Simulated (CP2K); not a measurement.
# BCl2 (SMILES Cl[B]Cl) at UHF/STO-3G

What is the energy change on altering one bond length of BCl2 at UHF/STO-3G? 

The results are computed with CP2K 2026.2.

5 further runs of the same task are left out: 3 that didn't finish, 2 set aside as unsound or not needed.

## (1) The molecule

BCl2: 3 atoms, total charge 0, spin state doublet. SMILES: `Cl[B]Cl`. The shape is that of a PBE0-D4/def2-TZVP optimisation.

Bond lengths: Cl1–B2 1.720 Å, B2–Cl3 1.720 Å. Angles: Cl1–B2–Cl3 125.4°.

## (2) The energy at UHF/STO-3G

gas.inp reads:

```
&FORCE_EVAL
   METHOD QUICKSTEP
   &DFT
      BASIS_SET_FILE_NAME ./sto_3g.basis
      POTENTIAL_FILE_NAME POTENTIAL
      CHARGE 0
      MULTIPLICITY 2
      LSD T
      &QS
         METHOD GAPW
         EPS_DEFAULT 1.0E-10
      &END QS
      ! real-space grids
      &MGRID
         CUTOFF 280
         REL_CUTOFF 50
         NGRIDS 4
      &END MGRID
      &POISSON
         PERIODIC NONE
         POISSON_SOLVER MULTIPOLE
      &END POISSON
      &SCF
         SCF_GUESS ATOMIC
         EPS_SCF 1.0E-06
         MAX_SCF 40
         &OT ON
            MINIMIZER DIIS
            PRECONDITIONER FULL_SINGLE_INVERSE
         &END OT
         &OUTER_SCF
            EPS_SCF 1.0E-06
            MAX_SCF 8
         &END OUTER_SCF
      &END SCF
      ! exchange and correlation
      &XC
         &XC_FUNCTIONAL NONE
         &END XC_FUNCTIONAL
         &HF
            FRACTION 1
            &SCREENING
               EPS_SCHWARZ 1.0E-10
               SCREEN_ON_INITIAL_P F
            &END SCREENING
            &INTERACTION_POTENTIAL
               POTENTIAL_TYPE COULOMB
            &END INTERACTION_POTENTIAL
            &MEMORY
               MAX_MEMORY 1050
            &END MEMORY
         &END HF
      &END XC
      ! extra output
      &PRINT
         &MOMENTS
            PERIODIC F
            REFERENCE COM
            MAX_MOMENT 1
         &END MOMENTS
         &MO_CUBES
            NLUMO 1
            NHOMO -1
            WRITE_CUBE F
         &END MO_CUBES
         &LOWDIN ON
         &END LOWDIN
         &HIRSHFELD OFF
         &END HIRSHFELD
      &END PRINT
   &END DFT
   ! atoms, cell and kinds
   &SUBSYS
      ! vacuum box
      &CELL
         ABC [angstrom] 7.8 10 7.5
         PERIODIC NONE
      &END CELL
      &COORD
         Cl     4.317700     3.481650     3.801600
         B      3.482300     4.956950     3.514700
         Cl     4.027700     6.518350     3.985300
      &END COORD
      &KIND Cl
         BASIS_SET STO-3G
         POTENTIAL ALL
         LEBEDEV_GRID 194
         RADIAL_GRID 100
      &END KIND
      &KIND B
         BASIS_SET STO-3G
         POTENTIAL ALL
         LEBEDEV_GRID 194
         RADIAL_GRID 100
      &END KIND
   &END SUBSYS
&END FORCE_EVAL
&GLOBAL
   PROJECT_NAME gas
   RUN_TYPE ENERGY
   PRINT_LEVEL MEDIUM
&END GLOBAL
```

Run with:

```console
$ OMP_NUM_THREADS=1 cp2k.psmp -i gas.inp > gas.out 2>&1
```

Output, shortened:

```text
CP2K| version string:                                       CP2K version 2026.2
[...]
 GLOBAL| Method name                                                        CP2K
[...]
 GLOBAL| Run type                                                         ENERGY
[...]
 DFT| Spin unrestricted (spin-polarized) Kohn-Sham calculation               UKS
 DFT| Multiplicity                                                             2
[...]
 DFT| Charge                                                                   0
[...]
 QS| Method:                                                                GAPW
[...]
 QS| Density cutoff [a.u.]:                                                140.0
[...]
 QS| Relative density cutoff [a.u.]:                                        25.0
[...]
                             - Atoms:                                          3
[...]
                             - Spherical basis functions:                     23
[...]
 Number of electrons:                                                         20
[...]
     1 OT DIIS     0.80E-01    0.5     1.13322311      -897.4747910702 -8.97E+02
[...]
    27 OT SD       0.80E-01    0.2     0.00000069      -933.5322321680 -2.02E-09
  *** SCF run converged in    27 steps ***
[...]
  Overlap energy of the core charge distribution:               0.00000273970539
  Self energy of the core charge distribution:               -413.93719060222548
  Core Hamiltonian energy:                                   -525.64296305535777
  Hartree energy:                                              71.41614546505143
  Exchange-correlation energy:                                  0.00000000000000
  Hartree-Fock Exchange energy:                               -59.12764443310452
[...]
                     Mulliken Population Analysis
 #  Atom  Element  Kind  Atomic population (alpha,beta) Net charge  Spin moment
       1     Cl       1         8.598439     8.585181    -0.183620     0.013258
       2     B        2         2.803058     1.829619     0.367323     0.973439
       3     Cl       1         8.598503     8.585200    -0.183704     0.013303
 # Total charge and spin       20.000000    19.000000     0.000000     1.000000
[...]
  Dipole moment [Debye]
    X= -0.9548681E+00 Y= -0.6026830E-01 Z= -0.5236647E+00  Total=      1.0907017
[...]
 HOMO - LUMO gap [eV] :   17.515575
 ENERGY| Total FORCE_EVAL ( QS ) energy [hartree]           -933.532232167960160
[...]
```

Run time: 82 s. Hardware: 1 thread of Arm Neoverse V1, shared host; peak memory 0.37 GiB.

## (3) The distorted shape, same level

molecule.xyz reads:

```xyz
3

Cl     0.098814    -2.306260    -0.205288
B     -0.736586    -0.830960    -0.492188
Cl     0.081500     1.511100     0.213700
```

gas.inp reads:

```
&global
 project gas
 run_type ENERGY
 print_level MEDIUM
&end

&force_eval
 method QS
 &dft
  basis_set_file_name ./sto_3g.basis
  potential_file_name POTENTIAL
  multiplicity 2
  lsd T
  # Quickstep
  &qs
   method GAPW
   eps_default 1.0E-10
  &end
  # real-space grids
  &mgrid
   cutoff 280
   rel_cutoff 50
   ngrids 4
  &end
  # no periodic images
  &poisson
   periodic NONE
   poisson_solver MULTIPOLE
  &end
  # SCF settings
  &scf
   scf_guess ATOMIC
   eps_scf 1.0E-07
   max_scf 100
   added_mos 3
   &diagonalization
    algorithm STANDARD
   &end
   &mixing
    method DIRECT_P_MIXING
    alpha 0.4
   &end
  &end
  &xc
   &xc_functional NONE
   &end
   # exact exchange
   &hf
    fraction 1
    &screening
     eps_schwarz 1.0E-10
    &end
    &memory
     max_memory 1050
    &end
   &end
  &end
  &print
   &moments
    periodic F
    reference COM
    max_moment 1
   &end
   &mo ON
    energies T
    occupation_numbers T
    ndigits 6
    &each
     qs_scf 0
    &end
    add_last NUMERIC
   &end
   &lowdin ON
   &end
   &hirshfeld OFF
   &end
  &end
 &end
 &subsys
  # vacuum box
  &cell
   abc 7.8 10.8 7.7
   periodic NONE
  &end
  &topology
   coord_file_name molecule.xyz
   coord_file_format XYZ
   &center_coordinates
   &end
  &end
  &kind Cl
   basis_set STO-3G
   potential ALL
   lebedev_grid 194
   radial_grid 100
  &end
  &kind B
   basis_set STO-3G
   potential ALL
   lebedev_grid 194
   radial_grid 100
  &end
 &end
&end
```

Run with:

```console
$ OMP_NUM_THREADS=1 cp2k.psmp gas.inp > gas.out
```

Output, shortened:

```text
CP2K| version string:                                       CP2K version 2026.2
[...]
 GLOBAL| Method name                                                        CP2K
[...]
 GLOBAL| Run type                                                         ENERGY
[...]
 DFT| Spin unrestricted (spin-polarized) Kohn-Sham calculation               UKS
 DFT| Multiplicity                                                             2
[...]
 DFT| Charge                                                                   0
[...]
 QS| Method:                                                                GAPW
[...]
 QS| Density cutoff [a.u.]:                                                140.0
[...]
 QS| Relative density cutoff [a.u.]:                                        25.0
[...]
                             - Atoms:                                          3
[...]
                             - Spherical basis functions:                     23
[...]
 Number of electrons:                                                         20
[...]
     1 P_Mix/Diag. 0.40E+00    0.5     0.73255457      -933.1476858668 -9.33E+02
[...]
    37 DIIS/Diag.  0.11E-06    0.3     0.00000009      -933.4216953758  1.14E-13
  *** SCF run converged in    37 steps ***
[...]
  Overlap energy of the core charge distribution:               0.00000137051311
  Self energy of the core charge distribution:               -413.93719060222548
  Core Hamiltonian energy:                                   -525.69004650632894
  Hartree energy:                                              71.45353230110916
  Exchange-correlation energy:                                  0.00000000000000
  Hartree-Fock Exchange energy:                               -59.08061045984377
[...]
  Ideal and single determinant S**2 :                    0.750000       1.009574
[...]
                     Mulliken Population Analysis
 #  Atom  Element  Kind  Atomic population (alpha,beta) Net charge  Spin moment
       1     Cl       1         8.597630     8.586259    -0.183888     0.011371
       2     B        2         2.444164     2.207407     0.348429     0.236757
       3     Cl       1         8.958206     8.206334    -0.164541     0.751872
 # Total charge and spin       20.000000    19.000000     0.000000     1.000000
[...]
  Dipole moment [Debye]
    X= -0.9849136E+00 Y= -0.1354129E+01 Z= -0.6865785E+00  Total=      1.8097263
 ENERGY| Total FORCE_EVAL ( QS ) energy [hartree]           -933.421695375842205
[...]
```

Wall time 11 s (1 thread of Arm Neoverse V1, shared host); peak memory 0.41 GiB.

## (4) Summary of results

Level: UHF/STO-3G.

| quantity | value |
| --- | --- |
| first shape: total energy | -933.53223 Eh |
| first shape: dipole moment | 1.09 D |
| first shape: HOMO energy (highest over α and β) | -8.66 eV |
| first shape: LUMO energy (lowest over α and β) | 4.76 eV |
| first shape: ⟨S²⟩ | 0.754 |
| distorted shape: total energy | -933.42170 Eh |
| distorted shape: dipole moment | 1.81 D |
| distorted shape: HOMO energy (highest over α and β) | -9.41 eV |
| distorted shape: LUMO energy (lowest over α and β) | 2.45 eV |
| distorted shape: ⟨S²⟩ | 1.010 |
| energy change with the B2–Cl3 bond stretched from 1.720 to 2.579 Å | 3.008 eV |

With the B2–Cl3 bond stretched from 1.720 to 2.579 Å the energy rises by 3.01 eV (69 kcal/mol). The first shape isn't relaxed at this level, so the change isn't measured from a minimum. The minimal basis adds a large error of its own. ⟨S²⟩ (distorted shape) is 1.01 where a pure doublet has 0.75: the reference is spin-contaminated.
